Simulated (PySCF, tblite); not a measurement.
Isomers of C5H5O (doublet state), one GFN2-xTB conformer each. Single-point energies are computed at B3LYP/pcH-1 (PySCF, gas phase, no added dispersion term), electronic only. GFN2-xTB treats the open shell by occupation alone, and not every SCF solution was tested for stability.

```csv
SMILES,GFN2-xTB relative energy (kcal/mol)
[CH2]C#CC(C)=O,1.2
C=[C]CC=C=O,17.3
C#C[C](C)C=O,0.0
```

Conformers: `[CH2:1]=[C:2][CH2:3][CH:4]=[C:5]=[O:6]` (doublet state) with C1–C2–C3–C4 3°, C2–C3–C4–C5 -104°; `[CH:1]#[C:2][C:3]([CH3:4])[CH:5]=[O:6]` (doublet state) with C2–C3–C5–O6 180°.

Q: What does B3LYP/pcH-1 give for the same structures?

A: 
```tsv
SMILES	B3LYP/pcH-1 E (Eh)	B3LYP/pcH-1 (kcal/mol)	GFN2-xTB (kcal/mol)	point group
C#C[C](C)C=O	-268.67808	0.0	0.0	Cs
[CH2]C#CC(C)=O	-268.67560	1.6	1.2	Cs
C=[C]CC=C=O	-268.64793	18.9	17.3	C1
```

Both levels put the same isomer lowest; measured from each level's own lowest isomer, the values differ by up to 1.6 kcal/mol (C=[C]CC=C=O: 17.3 against 18.9). Neighbours under 5.0 kcal/mol apart (C#C[C](C)C=O and [CH2]C#CC(C)=O) can change places with a better method, another conformer or zero-point energy.

Q: What happens when harmonic zero-point energies from GFN2-xTB frequencies are added?

A: 
```
        SMILES  ZPE (kcal/mol)  electronic (kcal/mol)  with ZPE (kcal/mol)
  C#C[C](C)C=O            49.2                    0.0                  0.0
[CH2]C#CC(C)=O            48.9                    1.6                  1.2
   C=[C]CC=C=O            48.9                   18.9                 18.6
```

The zero-point energies span 0.3 kcal/mol. The order is unchanged.

Wall time of the runs with 11 atoms in the input: PySCF (3 runs), 26 to 31 s each. They ran on one thread of AMD EPYC 7B13 or Arm Neoverse V1. Each time covers all that its run computed. The hosts were shared with other jobs.
